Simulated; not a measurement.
**CH4ClSi (charge -1): rigid scan of one bond length from a Python script**

How does the energy of CH4ClSi (charge -1) change as one bond is stretched? Aim: a rigid scan of one bond length, for CH4ClSi (charge -1), run from a script.

All numbers are computed with an electronic-structure code, driven from Python. Level of theory: B3LYP/def2-SVP.

## 1. The structure

Bond lengths: C1–Si2 1.844 Å, Si2–Cl3 2.051 Å, C1–H4 1.094 Å, C1–H5 1.094 Å, C1–H6 1.094 Å, Si2–H7 1.485 Å. Angles: C1–Si2–Cl3 109.1°, C1–Si2–H7 110.5°, Cl3–Si2–H7 106.8°, Si2–C1–H4 111.1°, Si2–C1–H5 111.4°, Si2–C1–H6 111.4°, H4–C1–H5 107.6°, H4–C1–H6 107.6°, H5–C1–H6 107.7°.

No structure file is read: the coordinates are typed or built in the script.

## 2. Script

Contents of scan.py:

```python
"""Stretching a bond of CH4ClSi(-), the rest held rigid."""

import logging
import sys
import warnings

import dft as az
import numpy as np

logging.basicConfig(stream=sys.stdout, format="[%(levelname)s] %(message)s")
log = logging.getLogger("dft_job")
log.setLevel(logging.INFO)

BASIS = "def2-SVP"
FUNCTIONAL = "B3LYP"
NET_CHARGE = -1

GEOMETRY = """
C    -0.82590   -0.05140   -0.07200
Si    0.85980    0.49990    0.43250
Cl    2.00040   -1.14710    0.87010
H    -1.45620    0.80280   -0.33780
H    -1.32670   -0.59290    0.73660
H    -0.78500   -0.71500   -0.94140
H     1.53370    1.20380   -0.68800
"""

warnings.simplefilter("ignore", az.DeckWarning)

mol = az.Crystal.molecule()
for line in GEOMETRY.strip().splitlines():
    symbol, *xyz = line.split()
    mol = mol.atom(symbol, [float(v) for v in xyz])

symbols = [site.symbol for site in mol.cartesian_sites]
start = np.array([site.position_ang for site in mol.cartesian_sites])
axis = (start[6] - start[1]) / np.linalg.norm(start[6] - start[1])
moving = [6]
lengths, energies = [1.307, 1.366, 1.426, 1.485, 1.544, 1.604, 1.663, 1.752], []
for length in lengths:
    xyz = start.copy()
    xyz[moving] += (length - np.linalg.norm(start[6] - start[1])) * axis
    point = az.Crystal.molecule()
    for symbol, place in zip(symbols, xyz):
        point = point.atom(symbol, place.tolist())
    job = point.calculation().basis(gaussian=BASIS).functional(FUNCTIONAL).charge(NET_CHARGE)
    summary = job.run().report
    energies.append(summary["free_energy_ev"])
    log.info(f"r = {length:6.3f} A  E = {energies[-1]:.5f} eV  <S^2> = {abs(summary['mean_field']['state']['spin_squared']):.3f}")

# quartic fit about the minimum
fit = np.polynomial.Polynomial.fit(lengths, np.array(energies) - min(energies), 4).convert()
roots = [r.real for r in fit.deriv().roots() if abs(r.imag) < 1e-9 and fit.deriv(2)(r.real) > 0]
r_e = min(roots, key=lambda r: abs(r - lengths[int(np.argmin(energies))]))
log.info(f"minimum of the fit at {r_e:.4f} A, force constant {fit.deriv(2)(r_e):.2f} eV/A^2")
```

## 3. The input behind the calls

The engine receives this input (first run):

```yaml
crystal:
  periodic: [false, false, false]
  atoms:
    - { symbol: C, position_ang: [-0.8259, -0.0514, -0.072] }
    - { symbol: Si, position_ang: [0.8598, 0.4999, 0.4325] }
    - { symbol: Cl, position_ang: [2.0004, -1.1471, 0.8701] }
    - { symbol: H, position_ang: [-1.4562, 0.8028, -0.3378] }
    - { symbol: H, position_ang: [-1.3267, -0.5929, 0.7366] }
    - { symbol: H, position_ang: [-0.785, -0.715, -0.9414] }
    - { symbol: H, position_ang: [1.4529346400270717, 1.1194392092521974, -0.5537106605584418] }
basis:
  gaussian:
    orbitals: def2-SVP
hamiltonian:
  xc: b3lyp
total_charge: -1.0
```

## 4. The run

The run is started by

```sh
$ python scan.py
```

Standard output:

```text
[INFO] r =  1.307 A  E = -21496.22724 eV  <S^2> = 0.000
[INFO] r =  1.366 A  E = -21496.49277 eV  <S^2> = 0.000
[INFO] r =  1.426 A  E = -21496.65997 eV  <S^2> = 0.000
[INFO] r =  1.485 A  E = -21496.74647 eV  <S^2> = 0.000
[INFO] r =  1.544 A  E = -21496.77426 eV  <S^2> = 0.000
[INFO] r =  1.604 A  E = -21496.75749 eV  <S^2> = 0.000
[INFO] r =  1.663 A  E = -21496.70856 eV  <S^2> = 0.000
[INFO] r =  1.752 A  E = -21496.59373 eV  <S^2> = 0.000
[INFO] minimum of the fit at 1.5486 A, force constant 12.19 eV/A^2
```

It took 14 s on 1 thread of Arm Neoverse V1, shared host; peak memory 0.19 GiB.

## 5. What changed from run to run

The engine's inputs for some of the other runs:

Run 6, against run 1:

```diff
@@ -10 +10 @@
-    - { symbol: H, position_ang: [1.4529346400270717, 1.1194392092521974, -0.5537106605584418] }
+    - { symbol: H, position_ang: [1.5877173394058328, 1.2602220287991772, -0.7778151488414237] }
```

Run 7, against run 1:

```diff
@@ -10 +10 @@
-    - { symbol: H, position_ang: [1.4529346400270717, 1.1194392092521974, -0.5537106605584418] }
+    - { symbol: H, position_ang: [1.614492353760536, 1.2881889862176008, -0.8223342222713763] }
```

Run 8, against run 1:

```diff
@@ -10 +10 @@
-    - { symbol: H, position_ang: [1.4529346400270717, 1.1194392092521974, -0.5537106605584418] }
+    - { symbol: H, position_ang: [1.654881782193902, 1.3303764304589518, -0.8894901126996099] }
```

## 6. The runs side by side

One row for each of the 8 runs:

```tsv
run	distance (Å)	energy from run 5 (eV)	SCF cycles	CPU time (s)
1	1.31	0.5470	16	1.7
2	1.37	0.2815	16	1.6
3	1.43	0.1143	16	1.6
4	1.49	0.0278	16	1.6
5	1.54	0.0000	16	1.7
6	1.60	0.0168	16	1.6
7	1.66	0.0657	16	1.6
8	1.75	0.1805	16	1.6
```

## 7. Summary of results

| quantity | value |
| --- | --- |
| bond length at the fit's minimum | 1.5486 Å |
| runs compared | 8 |
| range of energy | 0.547 eV |
| lowest point, distance (Å) | 1.54 |

**Reading.** The lowest point, at 1.54, lies inside the range. The ends stand 0.547 and 0.181 eV above it. The distance scanned is the script's pair 1, 6. Reading the output:
- The rest of the molecule is held rigid at a force-field or estimated start geometry, and the basis set is modest; single-reference methods fail as a bond breaks.
- b3lyp holds the VWN-RPA fit, as in Gaussian; the form of ORCA and Turbomole is b3lyp5.
- The orbitals are restricted, so S² is zero by construction.
- Anions want diffuse functions, which this basis lacks.
